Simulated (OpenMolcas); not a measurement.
# MgH (SMILES [MgH]), step by step

Wanted: the energy (ROHF/pcseg-0), then the energy (CASSCF(3,3)/pcseg-0) of MgH. 

The results are computed with OpenMolcas 26.06.

1 further run of the same task is left out (set aside as unsound or not needed).

**1. The molecule**

MgH has 2 atoms, charge 0, and is taken as a doublet. SMILES: `[MgH]`. The Mg1–H2 distance was set to 4.613 Å, away from the relaxed value.

**2. A single-point energy at ROHF/pcseg-0 (run 1)**

geom.xyz

```xyz
2

Mg    -3.144349     1.032356    -1.633074
H      0.786090    -0.258090     0.408270
```

step1.inp

```
>>> EXPORT MOLCAS_PRINT=2

&GATEWAY
  BASLIB=$CurrDir
  COORD=geom.xyz
  BASIS=pcseg-0
  GROUP=NoSym

&SEWARD

&SCF
  UHF
  SPIN=2
  SCRAMBLE=0.25
  PRORBITALS=1 1

&RASSCF
  FILEORB=$Project.UnaOrb
  SPIN=2
  NACTEL=1 0 0
  INACTIVE=6
  RAS2=1
  OUTORBITALS=Canonical
  ORBLISTING=Nothing
```

The basis set pcseg-0 is read from a file made from the Basis Set Exchange's data (not shown).

Launch:

```sh
$ export MOLCAS_MEM=1860
$ pymolcas step1.inp > step1.log
```

The log of the run:

```text
--- Start Module: gateway ---
[...]
--- Stop Module: gateway /rc=_RC_ALL_IS_WELL_ ---
[...]
      Basis functions           12
[...]
--- Start Module: scf ---
[...]
       Convergence after  14 Iterations
[...]
::    Total SCF energy                               -199.8372309952
[...]
      Total spin, S                                     0.5000158446
[...]
--- Stop Module: scf /rc=_RC_ALL_IS_WELL_ ---
[...]
--- Start Module: rasscf ---
[...]
      Number of active orbitals                  1
[...]
      Spin quantum number                      0.5
[...]
      Active orbitals                            1
[...]
      Number of CSFs                             1
[...]
      Number of root(s) required                 1
[...]
      Convergence after  6 iterations
[...]
      printout of CI-coefficients larger than  0.05 for root  1
      energy=    -199.837224
      conf/sym  1     Coeff  Weight
             1  u   1.00000 1.00000
      Natural orbitals and occupation numbers for root  1
      sym 1:   1.000000
      ************************************************************************************************************************
      *                                                    Final results                                                     *
[...]
::    RASSCF root number  1 Total energy:   -199.83722356
[...]
      Total electronic charge=   13.000000
      Total            charge=   -0.000000
[...]
      Dipole Moment (debye):
      Origin of the operator (angstrom)=   -2.9859    0.9803   -1.5508
                   X=  1.2049E-02               Y= -3.9560E-03               Z=  6.2579E-03           Total=  1.4142E-02
      Quadrupole Moment (debye*angstrom):
[...]
--- Stop Module: rasscf /rc=_RC_ALL_IS_WELL_ ---
[...]
```

Wall time 3.6 s (1 thread of Arm Neoverse N1, shared host); peak memory 0.37 GiB.

**3. The energy at CASSCF(3,3)/pcseg-0 (run 2)**

geom.xyz is that of step 2.

step2.inp

```
&GATEWAY
 BasLib
 $CurrDir
 Coord
 geom.xyz
 Basis
 pcseg-0
 Group
 NoSym

&SEWARD

&RASSCF
 FileOrb
 $CurrDir/step1.RasOrb
 Spin
 2
 Nactel
 3 0 0
 Inactive
 5
 Ras2
 3
 OrbListing
 Nothing
 OrbAppear
 Compact
```

The basis set pcseg-0 is read from a file made from the Basis Set Exchange's data (not shown).

Launch:

```sh
$ export MOLCAS_MEM=1860
$ pymolcas step2.inp > step2.log
```

The log of the run:

```text
--- Start Module: gateway ---

                                              &GATEWAY

                       available to each process: 1.9 GB of memory, 1 thread

 Basis Set     1 Label: MG.PCSEG-0
 Basis set is read from library:.
 basistype.tbl is not found

 Basis Set     2 Label: H.PCSEG-0
 Basis set is read from library:.
 basistype.tbl is not found

++    Symmetry information:
      ---------------------

                    Character Table for C1

                             E
                    a        1  x, y, xy, Rz, z, xz, Ry, yz, Rx, I
--

++    Basis set information:
      ----------------------

      Basis set label: MG.PCSEG-0.........

      Electronic valence basis set:
      ------------------
      Associated Effective Charge  12.000000 au
      Associated Actual Charge     12.000000 au
      Nuclear Model: Point charge

      Shell  nPrim  nBasis  Cartesian Spherical Contaminant
         s       9       4        X
         p       5       2        X

      Basis set label: H.PCSEG-0.........

      Electronic valence basis set:
      ------------------
      Associated Effective Charge   1.000000 au
      Associated Actual Charge      1.000000 au
      Nuclear Model: Point charge

      Shell  nPrim  nBasis  Cartesian Spherical Contaminant
         s       3       2        X
--

++    Molecular structure info:
      -------------------------

                    ************************************************
                    **** Cartesian Coordinates / bohr, angstrom ****
                    ************************************************

[... 54 lines left out ...]
      Nuclear repulsion energy =    1.37654229
[... 67 lines left out ...]
                                         RASSCF iterations: Energy and convergence statistics
[... 9 lines left out ...]
      No convergence after200 iterations
[... 7 lines left out ...]
      Note: transformation to natural orbitals
[... 2 lines left out ...]
      printout of CI-coefficients larger than  0.05 for root  1
      energy=    -199.844840
      conf/sym  111     Coeff  Weight
[... 3 lines left out ...]
      Natural orbitals and occupation numbers for root  1
[... 3 lines left out ...]
      *                                                    Final results                                                     *
[... 2 lines left out ...]
++    Final optimization conditions:
[... 3 lines left out ...]
      RASSCF energy for state  1                   -199.84484000
[... 9 lines left out ...]
      Final state energy(ies):
      ------------------------

::    RASSCF root number  1 Total energy:   -199.84484000
      Von Neumann Entropy (Root   1) =  0.61956

      Mulliken population analysis for root number:  1
      -----------------------------------------------

++    Molecular charges:
      ------------------

      Mulliken charges per centre
      ---------------------------

                MG1     H2
      Total   12.0001  0.9999

      N-E     -0.0001  0.0001

      Total electronic charge=   13.000000

      Total            charge=   -0.000000
--

      Expectation values of various properties for root number:  1
      -----------------------------------------------------------

++    Molecular properties:
      ---------------------

      Charge (e):
                      =   -0.0000
      Dipole Moment (debye):
      Origin of the operator (angstrom)=   -2.9859    0.9803   -1.5508
                   X= -8.9203E-02               Y=  9.7189E-02               Z=  1.9790E-02           Total=  1.3340E-01
      Quadrupole Moment (debye*angstrom):
      Origin of the operator (angstrom)=   -2.9859    0.9803   -1.5508
                  XX= -1.4982E+01              XY=  3.0002E-02              XZ=  1.9095E-02              YY= -1.5009E+01
                  YZ= -1.3250E-02              ZZ= -1.4967E+01
      In traceless form (debye*angstrom)
                  XX=  6.1102E-03              XY=  4.5003E-02              XZ=  2.8643E-02              YY= -3.4990E-02
                  YZ= -1.9876E-02              ZZ=  2.8880E-02
--

      Mulliken spin population analysis for root number:  1
      ---------------------------------------------------

++    Molecular charges:
      ------------------

      Mulliken spin population per centre
      ---------------------------

                MG1     H2
      Total    0.0004  0.9996

      Total electronic spin=    1.000000
--

      Average orbitals are written to the RASORB file
      Natural orbitals for root   1 are written to the RASORB.1 file
      Spin density orbitals for root   1 are written to the SPDORB.1 file

--- Stop Module: rasscf /rc=_RC_NOT_CONVERGED_ ---
--- Module rasscf spent 6 seconds ---

.#######################.
.# Convergence problem #.
.#######################.

    Timing: Wall=8.07 User=6.32 System=1.70
```

Run time: 8.4 s. Hardware: 1 thread of Arm Neoverse N1, shared host; peak memory 0.37 GiB.

No converged result was reached.

**4. Summary of results**

```
                          quantity                      value
 run 1, ROHF/pcseg-0: total energy              -199.83722 Eh
run 1, ROHF/pcseg-0: dipole moment                     0.01 D
        run 2, CASSCF(3,3)/pcseg-0  no result (not converged)
```

1 of the 2 runs did not end normally.
